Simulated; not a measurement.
Two structures of CH₃NOS, closed shell, reached by relaxing down either side of one saddle point (PBE0-D4/def2-TZVP). Energies are electronic, without zero-point energy. Computed with an electronic-structure code (basis: def2-TZVPP and def2-QZVPP); correlated methods freeze the cores. Extrapolation: Hartree–Fock as exp(−7.88 √X), correlation as X^−2.97. First:

```tsv
atom	x (Å)	y (Å)	z (Å)
H1	0.3727	-1.9103	-0.5277
O2	-0.0202	-1.3398	0.1459
C3	0.1594	-0.0865	-0.2849
N4	-0.3503	0.7958	0.5772
S5	0.9162	0.2811	-1.7010
H6	-0.7982	0.4864	1.4223
H7	-0.2796	1.7733	0.3681
```

Second:

H1  (0.957, -1.458, -1.634)
O2  (-0.261, -1.424, 0.596)
C3  (-0.041, -0.349, 0.105)
N4  (-0.395, 0.835, 0.654)
S5  (0.807, -0.137, -1.470)
H6  (-0.876, 0.820, 1.535)
H7  (-0.191, 1.713, 0.214)
(Å)

(1) Which bonds change from the first to the second?

(2) Give the saddle point's structure and its height above each. (Judge from chemistry; the value comes from the calculation.)

No T1 diagnostic of these runs exceeds 0.018.

Answers

(1) CH₃NOS ([NH2][C]([OH])[S]) → CH₃NOS ([NH2][C]([O])[SH]); bonds formed: H1–S5; bonds broken: H1–O2.

(2) The calculation gives: 28.56 kcal/mol above the first and 29.24 kcal/mol above the second (CCSD(T) at an estimated basis limit (MP2 extrapolated from triple and quadruple zeta, plus CCSD(T) − MP2 in triple zeta)).
```json
{"atom": "H1", "x (Å)": "0.5833", "y (Å)": "-1.5304", "z (Å)": "-0.9443"}
{"atom": "O2", "x (Å)": "-0.0630", "y (Å)": "-1.3998", "z (Å)": "0.2289"}
{"atom": "C3", "x (Å)": "0.0719", "y (Å)": "-0.1865", "z (Å)": "-0.1166"}
{"atom": "N4", "x (Å)": "-0.3779", "y (Å)": "0.8197", "z (Å)": "0.6257"}
{"atom": "S5", "x (Å)": "0.8895", "y (Å)": "-0.0929", "z (Å)": "-1.6217"}
{"atom": "H6", "x (Å)": "-0.8431", "y (Å)": "0.6188", "z (Å)": "1.4939"}
{"atom": "H7", "x (Å)": "-0.2608", "y (Å)": "1.7712", "z (Å)": "0.3339"}
```

Labels in which every atom is bracketed show which atoms are joined, not bond orders.

For scale, one of the runs: CCSD(T)/def2-TZVPP, 177 basis functions, launched by `dft run in.yaml --threads 2 --pin off --events-out ev --progress --plain --max-ram 4352MiB`. Time: 18 s of wall clock on 2 CPU threads of an Intel Xeon 6975P-C; the host was shared. Peak host memory: 1.8 GiB.
